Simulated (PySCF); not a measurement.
## Calculated properties of `CC(C)=S`

Species: C3H6S.
Z-matrix (Å and degrees, GFN2-xTB geometry), rows numbered from 1:
```
C 
C   1  1.4893
C   2  1.4892  1  116.64
S   2  1.6237  1  121.65  3   179.96
H   1  1.0906  2  110.12  3    58.95
H   1  1.0907  2  110.10  3   -59.23
H   1  1.0866  2  110.87  3   179.89
H   3  1.0867  2  110.93  1   179.97
H   3  1.0907  2  110.12  1   -59.08
H   3  1.0907  2  110.07  1    59.09
```

Among its groups: thiocarbonyl.

GFN2-xTB geometry:

| Property | Result |
| --- | --- |
| Point group of the GFN2-xTB geometry | C2v |
| Rotational constants A, B, C of the GFN2-xTB geometry | 8.754, 5.035, 3.328 GHz |

**CAM-B3LYP/def2-SVPD ground state and vertical TDDFT (core frozen in the response) (PySCF)**

| Quantity | Value |
| --- | --- |
| Dipole moment | 2.99 D |
| HOMO energy | -7.65 eV |
| LUMO energy | -0.82 eV |
| HOMO–LUMO gap | 6.83 eV |
| Lowest singlet excitation | 2.58 eV (481 nm, f = 0.000) |
| Strongest line among the 8 lowest singlet transitions | S2 at 5.83 eV (213 nm, f = 0.282) |
| Lowest triplet excitation (Tamm–Dancoff) | 2.12 eV |
| Static isotropic polarisability | 59.6 au |
| Electronic spatial extent ⟨r²⟩ about the centre of nuclear charge | 407 bohr² |

From PBE0/pcSseg-1 ground state and GIAO shieldings, non-relativistic (PySCF):

| Quantity | Value |
| --- | --- |
| Lowest Hirshfeld atomic charge | -0.13 e on S4 |
| Highest Hirshfeld atomic charge | +0.07 e on C2 |
| 13C chemical shifts (computed TMS as zero) by class | 272.8 (C2), 43.7 (C1/C3) ppm |
| 1H chemical shifts (computed TMS as zero) by class | 3.02 (H5/H6/H7/H8/H9/H10) ppm |
| Isotropic shieldings of nuclei other than C and H, by class | -519 (S4) ppm |
| Mayer bond orders between heavy atoms | C1–C2 1.01, C2–C3 1.01, C2–S4 1.91 |

Monoisotopic mass (most abundant isotopes): 74.0190 u.

The principal polarisabilities are 45.1, 58.0 and 75.5 au; their mean is the isotropic value. The rotational constants make it an asymmetric top with κ = (2B − A − C)/(A − C) = -0.37, nearer the prolate limit (−1). The polarisability is 8.83 Å³ as a volume (1 au = 0.148185 Å³), or 1.49 au for each of the 40 electrons. S1 lies 4.25 eV below the HOMO–LUMO gap; its leading configuration is HOMO→LUMO, weight 0.99.

Geometry: GFN2-xTB; no solvent or vibrations. NMR classes are plain means over equivalent atoms (diastereotopic ones count apart unless rotation or inversion swaps them), as if these changed places fast; in this geometry the members of some classes differ.

For the TDDFT job (CAM-B3LYP/def2-SVPD), on an Arm Neoverse V1 with one thread, no GPU (shared host), this took 14 s.
